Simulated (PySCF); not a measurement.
Isomers of C3H5NO, mass 71.037 u with the commonest isotopes. Method used: PBE0-D3(BJ)/def2-SVP geometry optimisation, gas phase in PySCF 2.14.0. One conformer each, none proved a minimum here; rigid rotors.

**Question.** Order these by dipole moment, smallest first.
A. `[CH2:1]=[N:2][C:3]([CH3:4])=[O:5]` with C1–N2–C3–C4 -125°
B. `[CH2:1]=[CH:2][C:3]([NH2:4])=[O:5]` with C1–C2–C3–N4 180°
C. `[CH3:1][C@H:2]([OH:3])[C:4]#[N:5]` with C1–C2–O3–H -61° (lactonitrile)

**Answer.** A (2.60 D), C (3.30 D), B (3.56 D).

**Question.** Order these by rotational constant A, smallest first.
A. `[CH2:1]=[N:2][C:3]([CH3:4])=[O:5]` with C1–N2–C3–C4 -125°
B. `[H]/[N:3]=[C:2](/[CH3:1])[CH:4]=[O:5]` with C1–C2–C4–O5 180°
C. `[H]/[N:1]=[CH:2]\[C@H:3]1[CH2:4][O:5]1` with N1–C2–C3–C4 140°
D. `[CH2:1]=[CH:2][C:3]([NH2:4])=[O:5]` with C1–C2–C3–N4 180° (acrylamide)
E. `[CH2:1]=[CH:2][NH:3][CH:4]=[O:5]` with C1–C2–N3–C4 -179°, C2–N3–C4–O5 0°
F. `[CH3:1][C@H:2]([OH:3])[C:4]#[N:5]` with C1–C2–O3–H -61° (lactonitrile)

**Answer.** F (8672 MHz), A (9561 MHz), B (10310 MHz), D (10786 MHz), C (18076 MHz), E (19930 MHz).

**Question.** Order these by rotational constant C, smallest first.
A. `[CH2:1]=[N:2][C:3]([CH3:4])=[O:5]` with C1–N2–C3–C4 -125°
B. `[CH2:1]=[CH:2][C:3]([NH2:4])=[O:5]` with C1–C2–C3–N4 180°
C. `[CH2:1]=[CH:2][NH:3][CH:4]=[O:5]` with C1–C2–N3–C4 -179°, C2–N3–C4–O5 0°
D. `[H]/[N:3]=[C:2](/[CH3:1])[CH:4]=[O:5]` with C1–C2–C4–O5 180°
E. `[H]/[N:1]=[CH:2]\[C@H:3]1[CH2:4][O:5]1` with N1–C2–C3–C4 140°

**Answer.** C (2588 MHz), D (2983 MHz), B (3044 MHz), E (3112 MHz), A (3304 MHz).

```json
{"SMILES": "C=NC(C)=O", "point group": "C1", "Ia (u·Å²)": "52.86", "Ib (u·Å²)": "113.36", "Ic (u·Å²)": "152.97", "κ": "-0.63", "μa (D)": "1.02", "μb (D)": "2.05", "μc (D)": "1.24"}
{"SMILES": "C=CC(N)=O", "point group": "–", "Ia (u·Å²)": "46.86", "Ib (u·Å²)": "119.15", "Ic (u·Å²)": "166.00", "κ": "-0.69", "μa (D)": "0.47", "μb (D)": "3.53", "μc (D)": "0.14"}
{"SMILES": "[H]/N=C\\[C@H]1CO1", "point group": "C1", "Ia (u·Å²)": "27.96", "Ib (u·Å²)": "157.07", "Ic (u·Å²)": "162.42", "κ": "-0.99", "μa (D)": "1.39", "μb (D)": "1.78", "μc (D)": "1.10"}
{"SMILES": "[H]/N=C(/C)C=O", "point group": "Cs", "Ia (u·Å²)": "49.02", "Ib (u·Å²)": "123.54", "Ic (u·Å²)": "169.40", "κ": "-0.70", "μa (D)": "1.11", "μb (D)": "2.30", "μc (D)": "0.01"}
{"SMILES": "C[C@H](O)C#N", "point group": "C1", "Ia (u·Å²)": "58.28", "Ib (u·Å²)": "125.44", "Ic (u·Å²)": "168.55", "κ": "-0.64", "μa (D)": "3.05", "μb (D)": "1.18", "μc (D)": "0.40"}
{"SMILES": "C=CNC=O", "point group": "Cs", "Ia (u·Å²)": "25.36", "Ib (u·Å²)": "169.90", "Ic (u·Å²)": "195.26", "κ": "-0.96", "μa (D)": "1.78", "μb (D)": "2.79", "μc (D)": "0.00"}
```

Timing: 6 timed runs behind this (PBE0-D3(BJ)/def2-SVP geometry optimisation; inputs of 10 atoms) took 9.7 to 30 s of wall time each (median 25 s), on one thread of Arm Neoverse V1 (where recorded). Some hosts were shared with other jobs, which can slow a run.
